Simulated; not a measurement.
Pulling on the Si1–Si2 bond in Si2H6 (SMILES [SiH3][SiH3]) (multiplicity 1 held, fragments rigid). Energies count from the point at 2.344 Å.
Geometry at that point (charge 0, multiplicity 1):
```xyz
8

Si    -1.16819     0.09529    -0.01499
Si     1.16819    -0.09529     0.01499
H     -1.74824    -0.84295    -1.00658
H     -1.56708     1.47655    -0.37970
H     -1.72749    -0.22224     1.32155
H      1.56708    -1.47655     0.37970
H      1.74824     0.84295     1.00658
H      1.72749     0.22224    -1.32155
```

R- and RO- levels are restricted; in cc, def2 and unpolarised 6-31G sets they are followed outwards from rest. Unrestricted levels (U-) break spin symmetry where that is lower. Active spaces are followed from a long bond inwards. Curves can end on different states.

Frozen-core correlation.

Run with an electronic-structure code (Gaussian orbitals). Values without a source in brackets are computed.

Energies in kcal/mol.

```tsv
R (Å)	U-HF/cc-pV(D+d)Z	U-MP2/cc-pV(D+d)Z	R-CCSD(T)/cc-pV(D+d)Z	U-CCSD(T)/cc-pV(D+d)Z	SC-NEVPT2 on CASSCF(2,2)/cc-pV(D+d)Z	FIC-MRCISD+Q on CASSCF(2,2)/cc-pV(D+d)Z
1.875	58.5	55.1	55.3	55.3	55.0	55.6
2.110	11.5	10.4	10.5	10.5	10.4	10.7
2.344	0.0	0.0	0.0	0.0	0.0	0.0
2.579	4.6	5.0	4.7	4.7	4.0	4.6
2.813	16.0	16.3	15.4	15.4	14.1	15.2
3.165	36.9	38.6	33.9	34.0	31.9	33.4
3.516	49.3	59.7	49.9	51.2	47.3	49.0
4.103	55.6	70.1	66.4	68.5	63.3	64.8
4.689	57.0	72.5	71.7	72.5	69.5	70.9
5.392	57.4	73.2	71.0	73.3	71.4	72.8
6.330	57.5	73.4	68.4	73.5	71.9	73.2
7.502	57.5	73.4	66.5	73.6	71.9	73.3
```

Doubts at one or more of the structures used: a spin-contaminated determinant (U-HF/cc-pV(D+d)Z, U-MP2/cc-pV(D+d)Z, U-CCSD(T)/cc-pV(D+d)Z); a restricted determinant that unrestricted orbitals would lower (R-CCSD(T)/cc-pV(D+d)Z); other coupled-cluster roots lie near (R-CCSD(T)/cc-pV(D+d)Z); T1 above 0.05 (U-CCSD(T)/cc-pV(D+d)Z).

The program is a quantum-chemistry and plane-wave code.
